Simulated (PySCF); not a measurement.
Donors bound to Zr(F)4. All species are isolated molecules in the gas phase. One relaxed conformer stands for each flexible species; it need not be the lowest. Strings in code marks are SMILES.

All values below come from TPSSh-D3(BJ)/def2-TZVP // BP86-D3(BJ)/def2-SVP (PySCF). 

| species | HOMO (eV) | HOMO–LUMO gap (eV) |
|---|---|---|
| free Lewis acid | -11.06 | 9.16 |
| adduct with H2O ([Zr(F)4(H2O)]) | -9.97 | 8.58 |
| free base H2O | -7.84 | 8.28 |
| adduct with CH3OH | -9.09 | ? |
| free base N(CH3)3 (`CN(C)C`) | ? | 6.31 |
| free base pyridine (`c1ccncc1`) | ? | 5.30 |
| adduct with CH3CN ([Zr(F)4(CH3CN)]) | -9.65 | 7.96 |
| free base CH3CN (`CC#N`) | -8.59 | ? |

Question: Some entries are withheld; supply them.

Answer: 
- adduct with CH3OH, HOMO–LUMO gap (eV): 7.87
- free base N(CH3)3 (`CN(C)C`), HOMO (eV): -5.41
- free base pyridine (`c1ccncc1`), HOMO (eV): -6.62
- free base CH3CN (`CC#N`), HOMO–LUMO gap (eV): 8.80
